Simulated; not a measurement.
Input file for the program: R-RI-MP2/aug-cc-pV(Q+d)Z on HCl (SMILES Cl) with ghost functions, monomers drawn apart or pushed together. Files ending in .json are basis or fitting sets from the Basis Set Exchange.

Input:
```yaml
crystal:
  periodic: [false, false, false]
  atoms:
    - {symbol: Cl, position_ang: [-0.23466976, 0.31584645, -0.70187454]}
    - {symbol: H, position_ang: [-0.51165338, 0.48619689, 0.55671537]}
basis:
  gaussian:
    orbitals: aug-cc-pV_Q+d_Z.json
    fitting: {mean_field: def2-universal-JKFIT, correlation: aug-cc-pVQZ-RIFIT.json}
    ghost_atoms:
      - {symbol: S, position_ang: [-1.06958625, 0.67947121, 3.84685623]}
      - {symbol: H, position_ang: [0.22441213, 0.44492255, 4.12112632]}
      - {symbol: H, position_ang: [-1.38413967, -0.62503915, 3.90992817]}
magnetization: {spin_polarized: false}
correlation: {method: mp2, electrons: outside_noble_gas}
scf: {lower_state_search: off}
```

Problem. What total energy does the run end on?

Solution. -460.3368 hartree.
